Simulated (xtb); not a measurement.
xtb input:

```bash
xtb mol.xyz --gfn 1 --sp --chrg 0 --uhf 1
```
mol.xyz:
```
4

C      0.15843431    -0.00360145     0.66878908
Cl    -0.06875929     1.47284799    -0.15074332
Cl    -0.03583858    -1.47140540    -0.17439705
H      0.82755792    -0.00291530     1.51465181
```

**Question.** Which total energy does the run end on?

**Answer.** -11.07579 Eh (GFN1-xTB).
